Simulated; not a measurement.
in.yaml

```yaml
crystal:
  periodic: [false, false, false]
  atoms:
    - {symbol: Si, position_ang: [0.000000, 0.000000, 2.287645]}
    - {symbol: Al, position_ang: [0.000000, 0.000000, -0.045822]}
    - {symbol: H, position_ang: [0.000000, 0.000000, -2.241822]}
basis:
  gaussian: {orbitals: 6-31G}
magnetization: {spin_polarized: false, initial_magnetization: 2}
correlation: {active_space: {window: {electrons: 4, orbitals: 4}, states: [{multiplicity: 3, irrep: T2g, weights: [1]}]}}
accuracy: high
```

```sh
$ dft run in.yaml --threads 1 --pin off --events-out ev --progress --plain --max-ram 2393MiB
```

One thing in this input was set wrong on purpose, beside settings that are merely unusual. What is the gravest fault, and what does the program do?

Irrep not in the group. How the run ends: stopped by an error.
```
568 factors; integrals over basis functions are off by at most 3.7e-9 eV
mean field evaluation 1: about -14455.3004 eV, gradient 7.3e0 eV
mean field evaluation 2: about -14455.3028 eV, gradient 7.3e0 eV
mean field evaluation 4: about -14455.8152 eV, gradient 9.6e-1 eV
mean field evaluation 8: about -14455.8256 eV, gradient 2.9e-4 eV
mean field evaluation 16: about -14449.3700 eV, gradient 1.8e-1 eV
mean field evaluation 32: about -14451.3554 eV, gradient 4.1e0 eV
mean field -14455.82560530 eV, -531.2417924844 hartree, gradient 3.6e-8 eV, S^2 2.000000; 3 other end points of the search recorded, 0 dependent functions left out
reference -14455.82560530 eV, -531.2417924844 hartree; 15, 13 occupied and 13, 15 virtual orbitals, 568 factors
Error: the irrep T2g is not accepted for these orbitals, which take A1, B1, B2, A2, or 1 to 4
```

Cost: the run behind this (3 atoms in its input) lasted 0.51 s of wall time on one thread of Arm Neoverse V1. The host was shared, so the time is rough. The program was a development build.
